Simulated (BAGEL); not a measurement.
# C2HNS (n.equiv.cchs) at HF/6-311+G(d,p) (density fitting with qzvpp-jkfit)

What is the energy change on altering one bond length of C2HNS (n.equiv.cchs) at HF/6-311+G** (density fitting with qzvpp-jkfit)? 

The results are computed with BAGEL 1.2.2.

3 further runs of the same task are left out: 3 that didn't finish.

## 1. The structure to begin with

C2HNS has 5 atoms, charge 0, and is taken as a singlet. As SMILES, `N#CC=S`. The shape is that of a GFN2-xTB optimisation.

Bond lengths: N1–C2 1.148 Å, C2–C3 1.402 Å, C3–S4 1.624 Å, C3–H5 1.087 Å. Angles: N1–C2–C3 178.8°, C2–C3–S4 122.3°, C2–C3–H5 116.6°, S4–C3–H5 121.2°.

## 2. The energy at HF/6-311+G(d,p) (density fitting with qzvpp-jkfit)

job.json reads:

```json
{ "bagel" : [

{
  "title" : "molecule",
  "basis" : "6-311+gss.json",
  "df_basis" : "qzvpp-jkfit",
  "angstrom" : true,
  "geometry" : [
    { "atom" : "N", "xyz" : [      -1.053360,      -0.094360,       1.733910 ] },
    { "atom" : "C", "xyz" : [      -0.444470,      -0.097610,       0.760450 ] },
    { "atom" : "C", "xyz" : [       0.295970,      -0.071730,      -0.429310 ] },
    { "atom" : "S", "xyz" : [       0.387780,       1.252240,      -1.365740 ] },
    { "atom" : "H", "xyz" : [       0.814090,      -0.988550,      -0.699310 ] }
  ]
},

{
  "title" : "hf",
  "charge" : 0
},

{
  "title" : "print",
  "file" : "orbitals.molden",
  "orbitals" : true
}

]}
```

The basis set 6-311+G** is read from a file made from the Basis Set Exchange's data (not shown).

Command:

```bash
$ BAGEL_NUM_THREADS=1 BAGEL job.json > job.out
```

Output:

```text
* using 1 threads per process

  ===============================================================
  ===============================================================

  *** Geometry ***

  { "atom" : "N", "xyz" : [     -1.990562,     -0.178315,      3.276615 ] },
  { "atom" : "C", "xyz" : [     -0.839927,     -0.184456,      1.437042 ] },
  { "atom" : "C", "xyz" : [      0.559302,     -0.135550,     -0.811278 ] },
  { "atom" : "S", "xyz" : [      0.732798,      2.366391,     -2.580875 ] },
  { "atom" : "H", "xyz" : [      1.538407,     -1.868089,     -1.321504 ] },

  Number of auxiliary basis functions:      373

  Since a DF basis is specified, we compute 2- and 3-index integrals:
    o Being stored without compression. Storage requirement is 0.031 GB

  Number of basis functions:      102
  Number of electrons      :       36

    * METHOD: MOLECULE                             0.12

  *** RHF ***

  === Nuclear Repulsion ===
   117.3646696682

      * DIIS with orbital gradients will be used.

  === RHF iteration (6-311+gss.json) ===
      0       -528.04077147          0.02297754           0.04
      1       -528.16288238          0.01910058           0.04
      2       -528.27943899          0.00294344           0.04
      3       -528.28290425          0.00163097           0.04
      4       -528.28395298          0.00035208           0.04
      5       -528.28402589          0.00011480           0.04
      6       -528.28403845          0.00004838           0.04
      7       -528.28404206          0.00002235           0.04
      8       -528.28404282          0.00001206           0.04
      9       -528.28404304          0.00000846           0.04
     10       -528.28404311          0.00000423           0.04
     11       -528.28404313          0.00000151           0.04
     12       -528.28404313          0.00000081           0.04
     13       -528.28404313          0.00000039           0.04
     14       -528.28404313          0.00000013           0.04
     15       -528.28404313          0.00000007           0.04
     16       -528.28404313          0.00000005           0.04
     17       -528.28404313          0.00000002           0.04
     18       -528.28404313          0.00000001           0.04
     19       -528.28404313          0.00000001           0.04
    * SCF iteration converged.

    * Permanent dipole moment:
           (   -0.643620,     0.448791,     0.756957) a.u.

    * METHOD: HF                                   0.88

    * METHOD: PRINT                                0.02

  ===============================================================
```

Run time: 1.2 s. Hardware: 1 thread of Arm Neoverse V2, shared host; peak memory 0.11 GiB.

## 3. The distorted shape

input.json reads:

```json
{ "bagel" : [

{
  "title" : "molecule",
  "basis" : "6-311+gss.json",
  "df_basis" : "qzvpp-jkfit",
  "angstrom" : true,
  "geometry" : [
    { "atom" : "N", "xyz" : [      -1.131064,       0.043139,       1.774403 ] },
    { "atom" : "C", "xyz" : [      -0.522174,       0.039889,       0.800943 ] },
    { "atom" : "C", "xyz" : [       0.218266,       0.065769,      -0.388817 ] },
    { "atom" : "S", "xyz" : [       0.310076,       1.389739,      -1.325247 ] },
    { "atom" : "H", "xyz" : [       0.814090,      -0.988550,      -0.699310 ] }
  ]
},

{ "title" : "hf" },

{ "title" : "print", "file" : "orbitals.molden", "orbitals" : true }

]}
```

The basis set 6-311+G** is read from a file made from the Basis Set Exchange's data (not shown).

Command:

```bash
$ BAGEL_NUM_THREADS=1 BAGEL input.json > input.out
```

Output:

```text
* using 1 threads per process

  ===============================================================
  ===============================================================

  *** Geometry ***

  { "atom" : "N", "xyz" : [     -2.137401,      0.081521,      3.353136 ] },
  { "atom" : "C", "xyz" : [     -0.986766,      0.075379,      1.513563 ] },
  { "atom" : "C", "xyz" : [      0.412463,      0.124285,     -0.734758 ] },
  { "atom" : "S", "xyz" : [      0.585959,      2.626226,     -2.504354 ] },
  { "atom" : "H", "xyz" : [      1.538407,     -1.868089,     -1.321504 ] },

  Number of auxiliary basis functions:      373

  Since a DF basis is specified, we compute 2- and 3-index integrals:
    o Being stored without compression. Storage requirement is 0.031 GB

  Number of basis functions:      102
  Number of electrons      :       36

    * METHOD: MOLECULE                             0.12

  *** RHF ***

  === Nuclear Repulsion ===
   116.6641116891

      * DIIS with orbital gradients will be used.

  === RHF iteration (6-311+gss.json) ===
      0       -528.02459085          0.02309780           0.04
      1       -528.14517690          0.01946959           0.04
      2       -528.26414698          0.00301147           0.04
      3       -528.26778015          0.00161152           0.04
      4       -528.26882536          0.00035739           0.04
      5       -528.26889762          0.00011158           0.04
      6       -528.26890826          0.00004297           0.04
      7       -528.26891089          0.00001971           0.04
      8       -528.26891145          0.00001113           0.04
      9       -528.26891164          0.00000796           0.04
     10       -528.26891171          0.00000404           0.04
     11       -528.26891172          0.00000134           0.04
     12       -528.26891173          0.00000074           0.04
     13       -528.26891173          0.00000035           0.04
     14       -528.26891173          0.00000014           0.04
     15       -528.26891173          0.00000008           0.04
     16       -528.26891173          0.00000005           0.04
     17       -528.26891173          0.00000003           0.04
     18       -528.26891173          0.00000001           0.04
     19       -528.26891173          0.00000001           0.04
    * SCF iteration converged.

    * Permanent dipole moment:
           (   -0.647006,     0.448211,     0.762532) a.u.

    * METHOD: HF                                   0.89

    * METHOD: PRINT                                0.02

  ===============================================================
```

It took 1.2 s on 1 thread of Arm Neoverse V2, shared host; peak memory 0.11 GiB.

## 4. Results

Level: HF/6-311+G** (density fitting with qzvpp-jkfit).

| quantity | value |
| --- | --- |
| first shape: total energy | -528.28404 Eh |
| first shape: dipole moment | 2.77 D |
| first shape: HOMO energy | -10.72 eV |
| first shape: LUMO energy | -0.54 eV |
| first shape: HOMO–LUMO gap | 10.18 eV |
| distorted shape: total energy | -528.26891 Eh |
| distorted shape: dipole moment | 2.79 D |
| distorted shape: HOMO energy | -10.66 eV |
| distorted shape: LUMO energy | -0.52 eV |
| distorted shape: HOMO–LUMO gap | 10.14 eV |
| energy change with the C3–H5 bond stretched from 1.087 to 1.250 Å | 0.412 eV |

What this shows: With the C3–H5 bond stretched from 1.087 to 1.250 Å the energy rises by 0.41 eV (9.5 kcal/mol). The first shape isn't relaxed at this level, so the change isn't measured from a minimum.
